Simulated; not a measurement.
`FCC=C(F)F` → `FC=C(F)F` + `[CH2]` (triplet)  (formal loss of a carbene)

Gas-phase electronic energies from the program, PBE0-D4/def2-TZVP geometries. CCSD(T)/CBS adds triple-zeta CCSD(T) − MP2 to the extrapolated MP2 energy (def2 sets, frozen cores). This one scheme is used for every species. DFT in def2-TZVPP. Triplets are unrestricted, without spin–orbit coupling. Each species was taken in one conformer, which may not be the lowest.

| level | ΔE (kcal/mol) |
| --- | --- |
| r2SCAN0 | 106.2 |
| HF/def2-QZVPP | 79.0 |

Question: What does CCSD(T)/CBS give? (An estimate is asked.)

Answer: The calculation gave: +112.9 kcal/mol. The listed levels differ from it by -6.7, -33.9 kcal/mol.

Question: What do rigid-rotor, harmonic-oscillator terms from PBE0-D4/def2-TZVP frequencies (298.15 K, 1 bar) make of the CCSD(T)/CBS value? (Best estimate.)

Answer: Computed: ΔZPE = -7.3 kcal/mol, ΔH = +107.1 kcal/mol, ΔS = 161 J/(mol·K), ΔG = +95.7 kcal/mol. Open shells count their whole term as degenerate.

Largest T1 diagnostic among the species: 0.013.

The D4 term adds +1.9 kcal/mol with B3LYP and +1.0 kcal/mol with PBE0; it sums over pairs of atoms, weighted by their polarisabilities, and B3LYP, whose exchange is more repulsive, gets the larger term. In def2-TZVPP, CCSD(T) changes the Hartree–Fock value by +31.1 kcal/mol (the triples alone add +2.5 kcal/mol) and MP2 changes it by +34.8 kcal/mol.

B3LYP here is the variant with VWN-RPA as its local correlation; programs differ in this.

CCSD(T)/CBS has its own doubt, a few kJ/mol and more with outer-core shells, so smaller differences from it don't rank the levels.

Wall-clock times of runs on species here (3 to 9 atoms): PBE0-D4/def2-TZVPP single point (3 runs), 0.5 to 1.9 s each; MP2/def2-QZVPP single point (2 runs), 7.5 to 13 s each; PBE0-D4/def2-TZVP relaxation (3 runs), 2.4 to 18 s each; PBE0-D4/def2-TZVP vibrational analysis (3 runs), 1.9 to 82 s each. They ran on 2 to 4 threads of AMD EPYC 7R13 or Intel Xeon Platinum 8488C (where recorded). Some hosts were shared, and the program was a development build.
